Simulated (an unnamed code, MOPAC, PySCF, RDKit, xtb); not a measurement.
Pair of molecules: CH4O (SMILES CO) (first 6 atoms) with CH5N (SMILES CN); geometry from B3LYP-D3(BJ)/def2-TZVP, rigid monomers moved along the line of their centres of mass till H6···N8 is 1.71 Å.
(charge 0, multiplicity 1):
```xyz
13

C      0.737     0.277     0.262
O      0.502    -0.914     0.981
H     -0.194     0.767    -0.055
H      1.303     0.021    -0.635
H      1.327     1.005     0.836
H      0.008    -0.687     1.796
C      0.588     0.040     4.102
N     -0.624    -0.239     3.324
H      1.095     0.905     3.675
H      1.267    -0.809     4.017
H      0.407     0.236     5.165
H     -1.266     0.545     3.356
H     -1.117    -1.042     3.696
```

```csv
level,interaction energy (meV),cost
UFF,5075.6,-
AM1,139.4,-
GFN2-xTB,-221.9,-
HF/3-21G (no counterpoise),-462.6,-
PBE/def2-TZVPPD,-285.1,×1
r2SCAN-D3(BJ)/def2-TZVPPD,-335.6,×1
r2SCAN-D4/def2-TZVPPD,-333.1,×1
B3LYP/6-31G*,-259.5,-
B3LYP/6-31G* (no counterpoise),-358.0,-
PBE0-D3(BJ)/def2-TZVPPD,-337.6,×1
wB97M-V/def2-TZVPPD,-287.4,×3
MP2/aug-cc-pVDZ,-252.7,-
CCSD/aug-cc-pVDZ,-207.3,-
CCSD(T)/aug-cc-pVDZ,-233.6,×10
```

The rows run from -462.6 (HF/3-21G (no counterpoise)) to 5075.6 meV (UFF). In aug-cc-pVDZ the value moves MP2 -252.7, CCSD -207.3, CCSD(T) -233.6, a shift of 19.1 from MP2 to CCSD(T).

Counterpoise-corrected where a basis set is named; no monomer relaxation. Rows marked so take none. RDKit's UFF carries no charges.

Cores are frozen in the correlated methods. Rows in 3-21G, 6-31G* carry no dispersion term and start afresh at each structure (6-31G* with six Cartesian d functions). The state that AM1 reach isn't checked.

Programs: unnamed code; MOPAC for AM1 (differences of heats of formation); PySCF for 3-21G rows, 6-31G* rows, the dispersion terms; RDKit for the force fields; xtb for the GFN methods.

Costs are rough ratios of core time to PBE/def2-TZVPPD (about 21 s over the structures, on one shared machine); a dash marks a level with no comparable run of its own.
